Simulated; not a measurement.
fcc Pb

All values below come from PBE (plane waves, PAW).

Settings: plane-wave cutoff 500 eV, 6×16×1 k mesh (along the axes of the cell as run), Fermi–Dirac smearing 0.1 eV, scalar-relativistic PAW data made under PBE.

Cell: relaxed at this level.

```
Item                                 Result
--------------------------------  ---------
surface energy of the (211) face  0.30 J/m²
work function of the (211) face     3.79 eV
```

The slab of 12 atoms is relaxed and unreconstructed.

Spin–orbit coupling is not included; it can shift volumes and moduli of such heavy elements.

The computed numbers hold no vibrational or temperature effects.
